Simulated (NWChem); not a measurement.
**Correlation energy of trifluoromethane (CHF$_{3}$)**

SMILES: C(F)(F)F
```xyz
5

F      0.0778    -0.6307     1.0784
C     -0.3318     0.0262     0.0000
F      0.0778    -0.6307    -1.0784
F      0.2246     1.2314     0.0000
H     -1.4316     0.1128     0.0000
```
Charge 0, spin multiplicity 1.

All runs are NWChem calculations. All single points use one geometry, from PBE0/def2-SVP, a minimum by its harmonic frequencies.

Basis set: 6-31G*. Each correlation energy counts from its own Hartree-Fock reference.

The correlated methods keep 4 core orbitals frozen. The Pople sets run with spherical d functions. Coupled-cluster values serve here as a point of comparison, not as the truth.

### Question
For the correlation energy, CR-CCSD[T] gives -653.0 mHa and MP2 gives -630.3 mHa. What do SCS-MP2, CCSD+T(CCSD), CCSD(T) give?

### Answer
SCS-MP2: -604.2 mHa; CCSD+T(CCSD): -656.4 mHa; CCSD(T): -654.3 mHa.
